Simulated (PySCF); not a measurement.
# One shape, several levels: AlCl2 (SMILES [Cl][Al][Cl])

We compute a comparison of 4 runs (U-r2SCAN/STO-3G, U-wB97X-V/STO-3G, USVWN5/STO-3G, NEVPT2(3,3)/STO-3G) of AlCl2. Input form: a Python script.

Program for the calculation: PySCF 2.14.0.

1 further run of the same task is left out (set aside as unsound or not needed).

## (1) The structure to begin with

AlCl2: 3 atoms, total charge 0, spin state doublet. As SMILES, `[Cl][Al][Cl]`. The Al2–Cl3 distance was set to 3.153 Å, away from the relaxed value. At this shape a bond of the SMILES string is far longer than usual.

Bond lengths: Cl1–Al2 2.102 Å.

## (2) The energy at U-r2SCAN/STO-3G (run 1)

Contents of run.py:

```python
from pyscf import gto, dft

mol = gto.M(
    atom='''
Cl       1.635550       1.855552       1.087450
Al      -0.171350       1.507952       0.071550
Cl      -0.953600      -1.453800      -0.674700
''',
    max_memory=1860,
    basis='sto-3g',
    spin=1,
    verbose=3,
)

mf = dft.UKS(mol)
mf.xc = 'r2scan'
mf.grids.level = 5
mf.conv_tol = 1e-10
mf.kernel()
if not mf.converged:
    mf = mf.newton().run(mf.mo_coeff, mf.mo_occ)

e_tot = mf.e_tot
print(f'total energy: {e_tot:.8f} hartree')
```

On the command line:

```sh
$ OMP_NUM_THREADS=1 python run.py
```

The program printed:

```text
WARN: HOMO -0.223300061780515 >= LUMO -0.22330006178051

converged SCF energy = -1149.85718773479  <S^2> = 0.75744468  2S+1 = 2.0074309
total energy: -1149.85718773 hartree
```

It took 12 s on 1 thread of Arm Neoverse V1, shared host; peak memory 0.24 GiB.

## (3) A single-point energy at U-wB97X-V/STO-3G (run 2)

Contents of run.py:

```python
from pyscf import gto, dft

molecule = gto.Mole()
molecule.atom = '''
Cl   1.635550   1.855552   1.087450
Al  -0.171350   1.507952   0.071550
Cl  -0.953600  -1.453800  -0.674700
'''
molecule.max_memory = 1860
molecule.verbose = 3
molecule.spin = 1
molecule.basis = 'sto-3g'
molecule.build()

myscf = dft.UKS(molecule)
myscf.xc = 'wb97x-v'
myscf.grids.level = 5
myscf.conv_tol = 1e-10
myscf.nlcgrids.level = 1
myscf.kernel()
if not myscf.converged:
    myscf = myscf.newton().run(myscf.mo_coeff, myscf.mo_occ)

e_final = myscf.e_tot
print('E(%s) = %.9f' % ('WB97X-V', e_final))
```

On the command line:

```sh
$ OMP_NUM_THREADS=1 python run.py
```

The program printed:

```text
WARN: HOMO -0.257654046619166 >= LUMO -0.257654046619164

converged SCF energy = -1149.75383715725  <S^2> = 0.76488263  2S+1 = 2.0148277
E(WB97X-V) = -1149.753837157
```

Wall time 24 s (1 thread of Arm Neoverse V1, shared host); peak memory 0.23 GiB.

Run 3 isn't shown in full; the table further down has it.

## (4) A single-point energy at NEVPT2(3,3)/STO-3G (run 4)

Contents of job.py:

```python
import numpy
from pyscf import gto, scf, mp, mcscf, mrpt

mol = gto.M(
    atom='''
Cl     1.635550     1.855552     1.087450
Al    -0.171350     1.507952     0.071550
Cl    -0.953600    -1.453800    -0.674700
''',
    max_memory=1860,
    verbose=3,
    basis='sto-3g',
    spin=1,
)

mf = mol.ROHF()
mf.conv_tol = 1e-10
mf.kernel()
if not mf.converged:
    mf = mf.newton().run(mf.mo_coeff, mf.mo_occ)

pt = mp.MP2(scf.addons.convert_to_uhf(mf)).run()
noons, natorbs = mcscf.addons.make_natural_orbitals(pt)
print('natural occupations', numpy.round(noons[:40], 4))
cas = mcscf.CASSCF(mf, 3, 3)
cas.fix_spin_(ss=0.75)
cas.natorb = True
cas.kernel(natorbs)
e_pt2 = mrpt.NEVPT(cas).kernel()
e_tot = cas.e_tot + e_pt2
print('Final energy', e_tot)
```

On the command line:

```sh
$ OMP_NUM_THREADS=1 python job.py
```

The program printed:

```text
converged SCF energy = -1148.20422167892
E(UMP2) = -1148.23503416643  E_corr = -0.0308124875090714
E(SCS-UMP2) = -1148.23725197941  E_corr = -0.0330303004923184
natural occupations [2.     2.     2.     2.     2.     2.     2.     2.     2.     2.
 2.     2.     2.     2.     1.9999 1.9998 1.9995 1.9994 1.9994 1.9978
 1.9977 1.9939 1.978  1.0001 0.0124 0.0123 0.0101]
CASSCF energy = -1148.21868698232
CASCI E = -1148.21868698232  E(CI) = -1.90090619003126  S^2 = 0.7500000
Sr    (-1)',   E = -0.00013153730100
Si    (+1)',   E = -0.00059562203046
Sijrs (0)  ,   E = -0.00762962328594
Sijr  (+1) ,   E = -0.00548386248726
Srsi  (-1) ,   E = -0.00060013202911
Srs   (-2) ,   E = -0.00559085464355
Sij   (+2) ,   E = -0.00095125429326
Sir   (0)' ,   E = -0.00103425017964
Nevpt2 Energy = -0.022017136250220
Final energy -1148.2407041185722
```

Wall time 1 s (1 thread of Arm Neoverse V1, shared host); peak memory 0.12 GiB.

## (5) The series

```tsv
run	level	nlc grid	integration grid	energy (Eh)	dipole moment (D) of the reference	HOMO energy (eV)	LUMO energy (eV)	wall time
1	U-r2SCAN/STO-3G	–	5	-1149.857188	4.86	-3.56	-2.98	12 s
2	U-wB97X-V/STO-3G	1	5	-1149.753837	4.32	-7.00	-0.69	24 s
3	USVWN5/STO-3G	–	5	-1145.764137	4.69	-3.19	-3.14	4.8 s
4	NEVPT2(3,3)/STO-3G	–	–	-1148.240704	3.52	–	–	1 s
```

## (6) What came out

| quantity | value |
| --- | --- |
| run 4: total energy | -1148.24070 Eh |
| run 4: dipole moment (Hartree–Fock density) | 3.52 D |

**Reading.** Over runs 1, 2, 3 the dipole moment (its size) runs from 4.32 D (U-wB97X-V/STO-3G) to 4.86 D (U-r2SCAN/STO-3G). Totals of different functionals can't be ranked against each other. In runs 1, 2, 3, 4 the basis is minimal, so the values are rough. All runs together took 42 s, the longest 24 s.
